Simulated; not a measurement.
Input file:

```yaml
crystal:
  periodic: [false, false, false]
  atoms:
    - {symbol: Si, position_ang: [-0.129882, 0.000001, 0.755272]}
    - {symbol: B, position_ang: [0.135187, -0.000002, -2.218436]}
    - {symbol: H, position_ang: [1.084534, -1.844049, 1.374750]}
    - {symbol: H, position_ang: [1.084536, 1.844050, 1.374747]}
basis:
  gaussian: {orbitals: cc-pVDZ}
magnetization: {spin_polarized: true, initial_magnetization: 1}
correlation: {method: ccsdt_q, electrons: outside_noble_gas}
```

```sh
$ dft run in.yaml --threads 1 --pin off --events-out ev --progress --plain --max-ram 2393MiB
```

The program prints:

```
773 factors; integrals over basis functions are off by at most 2.0e-7 eV
mean field evaluation 1: about -8553.3229 eV, gradient 9.4e0 eV
mean field evaluation 2: about -8553.3352 eV, gradient 9.4e0 eV
mean field evaluation 4: about -8555.3184 eV, gradient 2.3e0 eV
mean field evaluation 8: about -8555.7110 eV, gradient 2.8e-1 eV
mean field evaluation 16: about -8556.1268 eV, gradient 5.7e-1 eV
mean field evaluation 32: about -8555.9306 eV, gradient 6.7e-1 eV
mean field evaluation 64: about -8555.5664 eV, gradient 1.3e-1 eV
mean field evaluation 96: about -8555.5751 eV, gradient 7.2e-4 eV
mean field evaluation 128: about -8555.7087 eV, gradient 1.5e-1 eV
mean field evaluation 160: about -8555.7091 eV, gradient 3.7e-5 eV
...
cycle  37  -5.37177321 eV  change    3.3e-6 eV  update   5.0e-6
cycle  38  -5.37177119 eV  change    2.0e-6 eV  update   3.3e-6
cycle  39  -5.37177089 eV  change    3.0e-7 eV  update   2.8e-6
cycle  40  -5.37177137 eV  change   -4.8e-7 eV  update   2.2e-6
cycle  41  -5.37177146 eV  change   -9.2e-8 eV  update   1.8e-6
cycle  42  -5.37177123 eV  change    2.2e-7 eV  update   1.4e-6
cycle  43  -5.37177097 eV  change    2.6e-7 eV  update   1.1e-6
cycle  44  -5.37177111 eV  change   -1.3e-7 eV  update   9.5e-7
cycle  45  -5.37177152 eV  change   -4.1e-7 eV  update   7.4e-7
cycle  46  -5.37177187 eV  change   -3.5e-7 eV  update   5.6e-7
perturbative correction -0.03145437 eV, -0.0011559268 hartree
Total energy: -8561.54186191 eV, -314.6308602036 hartree
```

Ran on 1 thread of Intel Xeon 6975P-C, shared host: 34 s wall, 0.26 GiB peak host memory.
